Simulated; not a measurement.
**[PH2]− (phosphanide) at 6 levels**

We compute a comparison of 6 runs (HF/6-31G*, B2PLYP/3-21G, UPBE/6-31G*, CCSDT(Q)/3-21G, UCCSD(T)/3-21G, CCSD(T)/6-31G*) of [PH2]− (phosphanide). 

Program for the calculation: unnamed code.

2 further runs of the same task are left out: 2 that didn't finish.

### Step 1. The structure to begin with

[PH2]− has 3 atoms, charge -1, and is taken as a singlet. As SMILES, `[PH2-]`. The H2–P1 distance was set to 2.690 Å, away from the relaxed value. At this shape a bond of the SMILES string is far longer than usual.

Bond lengths: P1–H3 1.345 Å.

### Step 2. The energy at HF/6-31G(d) (spherical functions) (run 1)

File in.yaml:

```yaml
basis:
  gaussian:
    orbitals: 6-31G_st_-spherical.json
crystal:
  periodic: [false, false, false]
  atoms:
    - {symbol: P, position_ang: [0.892262, -1.577420, 0.324972]}
    - {symbol: H, position_ang: [0.105590, 0.990220, 0.165130]}
    - {symbol: H, position_ang: [-0.211158, -1.980490, -0.330258]}
total_charge: -1
hamiltonian:
  xc: hf
accuracy: high
```

The basis set 6-31G* is read from a file made from the Basis Set Exchange's data (not shown).

Launch:

```console
$ dft run in.yaml --threads 1 --pin off --max-ram 2610MiB --events-out events.jsonl --progress --plain --runs-dir runs
```

Output:

```text
Warning: RAYON_NUM_THREADS=1 ignored (pool sized by the plan → 1); use --threads N
Functional definition: HF
  name "HF"
  exchange = exact_x
  correlation = 0
378 factors; integrals over basis functions are off by at most 3.4e-9 eV
mean field evaluation 1: about -9297.6795 eV, gradient 1.3e1 eV
mean field evaluation 2: about -9297.6801 eV, gradient 1.3e1 eV
mean field evaluation 4: about -9298.4911 eV, gradient 1.2e0 eV
mean field evaluation 8: about -9298.5017 eV, gradient 7.7e-4 eV
mean field -9298.50174249 eV, -341.7136362856 hartree, gradient 2.0e-8 eV, S^2 0.000000; 0 other end points of the search recorded, 0 dependent functions left out
reference -9298.50174249 eV, -341.7136362856 hartree; 9, 9 occupied and 13, 13 virtual orbitals, 378 factors
Total energy: -9298.50174249 eV, -341.7136362856 hartree
```

Wall time 0.14 s (1 thread of Arm Neoverse V1, shared host).

### Step 3. A single-point energy at B2PLYP/3-21G (run 2)

File in.yaml:

```yaml
crystal:
  periodic: [false, false, false]
  atoms:
    - {symbol: P, position_ang: [0.892262, -1.577420, 0.324972]}
    - {symbol: H, position_ang: [0.105590, 0.990220, 0.165130]}
    - {symbol: H, position_ang: [-0.211158, -1.980490, -0.330258]}
basis:
  gaussian: {orbitals: 3-21G.json}
total_charge: -1
hamiltonian: {xc: {name: B2PLYP}}
correlation: {frozen_orbitals: {H: 0, P: 5}}
accuracy: high
```

The basis set 3-21G is read from a file made from the Basis Set Exchange's data (not shown).

Launch:

```console
$ dft run in.yaml --threads 1 --pin off --max-ram 2610MiB --events-out events.jsonl --progress --plain --runs-dir runs
```

Output:

```text
Warning: RAYON_NUM_THREADS=1 ignored (pool sized by the plan → 1); use --threads N
Functional definition: B2PLYP
  name "B2PLYP"
  parameter a = 0.53
  parameter c = 0.27
  exchange = (1 - a)*b88_x + a*exact_x
  correlation = (1 - c)*lyp_c + c*(mp2_os + mp2_ss)
317 factors; integrals over basis functions are off by at most 4.1e-9 eV
mean field evaluation 1: about -9263.7536 eV, gradient 1.4e1 eV
mean field evaluation 2: about -9263.7522 eV, gradient 1.4e1 eV
mean field evaluation 4: about -9264.7799 eV, gradient 1.5e0 eV
mean field evaluation 8: about -9264.7904 eV, gradient 1.0e-2 eV
mean field evaluation 16: about -9264.7904 eV, gradient 3.5e-7 eV
mean field -9264.79040720 eV, -340.4747675640 hartree, gradient 2.6e-8 eV, S^2 0.000000; 0 other end points of the search recorded, 0 dependent functions left out; unrestricted orbitals would lower it
5 core orbitals not correlated: weight in the atoms' cores, before any rotation towards them, 1.000 or more for the frozen orbitals, at most 0.000 for the correlated occupied ones
reference -9264.79042425 eV, -340.4747681907 hartree; 4, 4 occupied and 8, 8 virtual orbitals, 317 factors
second order -2.69696026 eV of doubles, -0.00000000 eV of singles
Total energy: -9265.51860352 eV, -340.5015282853 hartree
```

Wall time 0.75 s (1 thread of Arm Neoverse V1, shared host).

Runs 3 to 5 aren't shown in full; the table further down has their settings and results.

### Step 4. A single-point energy at CCSD(T)/6-31G(d) (spherical functions) (run 6)

File in.yaml:

```yaml
basis:
  gaussian:
    orbitals: 6-31G_st_-spherical.json
crystal:
  periodic: [false, false, false]
  atoms:
    - {symbol: P, position_ang: [0.892262, -1.577420, 0.324972]}
    - {symbol: H, position_ang: [0.105590, 0.990220, 0.165130]}
    - {symbol: H, position_ang: [-0.211158, -1.980490, -0.330258]}
total_charge: -1
scf:
  omitted_lower_state_checks: [cluster_reference, increment]
accuracy: high
correlation:
  method: ccsd_t
  frozen_orbitals: {H: 0, P: 5}
```

The basis set 6-31G* is read from a file made from the Basis Set Exchange's data (not shown).

Launch:

```console
$ dft run in.yaml --threads 1 --pin off --max-ram 2610MiB --events-out events.jsonl --progress --plain --runs-dir runs
```

Output:

```text
Warning: RAYON_NUM_THREADS=1 ignored (pool sized by the plan → 1); use --threads N
Functional definition: HF
  name "HF"
  exchange = exact_x
  correlation = 0
these checks for a lower state are left out or cut short: cluster_reference, increment
378 factors; integrals over basis functions are off by at most 3.4e-9 eV
mean field evaluation 1: about -9297.6795 eV, gradient 1.3e1 eV
mean field evaluation 2: about -9297.6801 eV, gradient 1.3e1 eV
mean field evaluation 4: about -9298.4911 eV, gradient 1.2e0 eV
mean field evaluation 8: about -9298.5017 eV, gradient 7.7e-4 eV
mean field -9298.50174249 eV, -341.7136362856 hartree, gradient 2.0e-8 eV, S^2 0.000000; 0 other end points of the search recorded, 0 dependent functions left out; unrestricted orbitals would lower it
5 core orbitals not correlated: weight in the atoms' cores, before any rotation towards them, 1.000 or more for the frozen orbitals, at most 0.000 for the correlated occupied ones
reference -9298.50174249 eV, -341.7136362856 hartree; 4, 4 occupied and 13, 13 virtual orbitals, 378 factors
second order -2.93979474 eV of doubles, -0.00000000 eV of singles
cycle   1  -3.48189901 eV  change   -5.4e-1 eV  update   1.3e-1
cycle   2  -3.84924171 eV  change   -3.7e-1 eV  update   6.5e-2
cycle   3  -4.02565552 eV  change   -1.8e-1 eV  update   4.2e-2
cycle   4  -4.00619371 eV  change    1.9e-2 eV  update   1.1e-2
cycle   5  -4.01630735 eV  change   -1.0e-2 eV  update   4.4e-3
cycle   6  -4.01384660 eV  change    2.5e-3 eV  update   1.3e-3
cycle   7  -4.01374115 eV  change    1.1e-4 eV  update   6.1e-4
cycle   8  -4.01444739 eV  change   -7.1e-4 eV  update   2.3e-4
cycle   9  -4.01430747 eV  change    1.4e-4 eV  update   6.9e-5
cycle  10  -4.01427546 eV  change    3.2e-5 eV  update   1.8e-5
cycle  11  -4.01427666 eV  change   -1.2e-6 eV  update   6.8e-6
cycle  12  -4.01427544 eV  change    1.2e-6 eV  update   2.6e-6
cycle  13  -4.01427448 eV  change    9.6e-7 eV  update   1.1e-6
cycle  14  -4.01427476 eV  change   -2.8e-7 eV  update   3.8e-7
cycle  15  -4.01427450 eV  change    2.6e-7 eV  update   1.4e-7
cycle  16  -4.01427457 eV  change   -7.6e-8 eV  update   5.7e-8
cycle  17  -4.01427385 eV  change    7.3e-7 eV  update   1.8e-7
cycle  18  -4.01427348 eV  change    3.7e-7 eV  update   9.1e-8
cycle  19  -4.01427338 eV  change    9.9e-8 eV  update   2.8e-8
cycle  20  -4.01427337 eV  change    7.2e-9 eV  update   7.5e-9
cycle  21  -4.01427337 eV  change   -5.0e-9 eV  update   2.4e-9
cycle  22  -4.01427338 eV  change   -1.4e-9 eV  update   1.1e-9
cycle  23  -4.01427338 eV  change  -2.0e-10 eV  update  3.9e-10
perturbative correction -0.20567127 eV, -0.0075582799 hartree
Total energy: -9302.72168714 eV, -341.8687163911 hartree
Checks for a lower state left out: cluster_reference, increment
```

Run time: 0.24 s. Hardware: 1 thread of Arm Neoverse V1, shared host.

### Step 5. Overview of the runs

```csv
run,level,frozen core orbitals,energy (Eh),wall time
1,HF/6-31G* (spherical functions),–,-341.713636,0.14 s
2,B2PLYP/3-21G,5,-340.501528,0.75 s
3,UPBE/6-31G* (spherical functions),–,-342.235355,3.9 s
4,CCSDT(Q)/3-21G,5,-340.098397,0.4 s
5,UCCSD(T)/3-21G,5,-340.097329,0.48 s
6,CCSD(T)/6-31G* (spherical functions),5,-341.868716,0.24 s
```

### Step 6. Outcome

| quantity | value |
| --- | --- |
| run 6: total energy | -341.86872 Eh |
| run 6: correlation energy (5 core orbitals frozen) | -155.1 mEh |
| run 6: (T) correction | -7.56 mEh |
| run 6: T1 diagnostic | 0.058 |

**Reading.** Totals of different functionals can't be ranked against each other. In run 6 the T1 diagnostic is large, so a single reference may not serve. In runs 2, 4, 6 the log says that unrestricted orbitals would lower the reference, so the values rest on an unstable closed-shell determinant (other closed-shell runs at this shape may share the fault). Spin contamination of the reference: run 5 ⟨S²⟩ = 0.81, run 3 ⟨S²⟩ = 0.32. Where it is this large, the reference is a mixture of spin states, and values that rest on it are in doubt. All runs together took 5.9 s, the longest 3.9 s.
